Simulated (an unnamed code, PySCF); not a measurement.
Donors bound to B(Cl)3. All species are isolated molecules in the gas phase. One relaxed conformer stands for each flexible species; it need not be the lowest. Strings in code marks are SMILES. Quantity: electronic binding energy of the ligand (relaxed singlet parts, no counterpoise or zero-point term). Level 1: PBE-D3(BJ)/def2-TZVP // B3LYP-D3(BJ)/def2-SVP (PySCF). Level 2: frozen-core CCSD(T)/cc-pVTZ // B3LYP-D3(BJ)/def2-SVP (unnamed code).

```tsv
case	level 1 (kcal/mol)	level 2 (kcal/mol)
CH3CN: [B(Cl)3(CH3CN)]	9.4	withheld
O(CH3)2: [B(Cl)3(O(CH3)2)]	11.5	15.1
CH3OH: [B(Cl)3(CH3OH)]	12.3	14.4
NH3: [B(Cl)3(NH3)]	26.3	27.2
N(CH3)3: [B(Cl)3(N(CH3)3)]	30.1	35.4
```

Fit level 2 = a + b·x to the 4 complete rows by least squares, with x = level 1 in kcal/mol. Give a, b and the rms residual, and predict the withheld value.

Means of the 4 rows: x̄ = 20.05, ȳ = 23.025 kcal/mol. Σ(x − x̄)² = 273.23 and Σ(x − x̄)(y − ȳ) = 285.06, so b = 1.043 and a = ȳ − b·x̄ = 2.11 kcal/mol. The rms residual is 1.61 kcal/mol. At x = 9.4 the line gives 11.9 kcal/mol, outside the range of the fitted rows. The run for CH3CN: [B(Cl)3(CH3CN)] gave 7.3 kcal/mol, so the line is off by 4.6 kcal/mol, more than twice the rms residual.

Codes: unnamed code, PySCF.
